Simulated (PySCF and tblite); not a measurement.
Values are calculated unless marked as measured or tabulated.
4 constitutional isomers of C₄H₉Cl:

| isomer | SMILES |
| --- | --- |
| A | [CH3:1][CH2:2][C@H:3]([CH3:4])[Cl:5] |
| B | [CH3:1][CH:2]([CH3:3])[CH2:4][Cl:5] |
| C | [CH3:1][CH2:2][CH2:3][CH2:4][Cl:5] |
| D | [CH3:1][C:2]([CH3:3])([CH3:4])[Cl:5] |

Each isomer is a Boltzmann average at 298.15 K over at most 6 conformers: GFN2-xTB geometries, energies B3LYP/def2-TZVP (IEF-PCM, chloroform) (D3(BJ) added where defined), GIAO shieldings PBE0/pcSseg-1 (IEF-PCM, chloroform), GFN2-xTB thermal terms. Programs: PySCF with density fitting and tblite.

Problem. What shifts does each isomer give (ppm; of two unlike H on one atom, a is the less shielded)?

Solution. 
A: ¹H (against TMS): 3.97 (H3, 1H), 1.73 (H2a, 1H), 1.66 (H2b, 1H), 1.53 (H4, 3H), 1.11 (H1, 3H). ¹³C (against TMS): 67.6 (C3), 38.4 (C2), 27.8 (C4), 13.9 (C1).

B: ¹H (against TMS): 3.54 (H4, 2H), 1.74 (H2, 1H), 1.04 (H1/H3, 6H). ¹³C (against TMS): 59.3 (C4), 36.5 (C2), 21.9 (C1/C3).

C: ¹H (against TMS): 3.77 (H4, 2H), 1.67 (H3, 2H), 1.46 (H2, 2H), 1.02 (H1, 3H). ¹³C (against TMS): 52.3 (C4), 40.1 (C3), 24.6 (C2), 15.8 (C1).

D: ¹H (against TMS): 1.66 (H1/H3/H4, 9H). ¹³C (against TMS): 72.9 (C2), 36.8 (C1/C3/C4).

Shifts are unscaled: against experiment ¹³C can be off by 15 ppm or more and ¹H by 0.8 ppm. A nearly planar conformer is counted with its mirror image, so its weight may be doubled.

The calculation behind this (14 atoms in its input) needed 11 min of wall time on one thread of Arm Neoverse N1, with a peak memory of 0.94 GiB. The host was shared, so the time is rough.
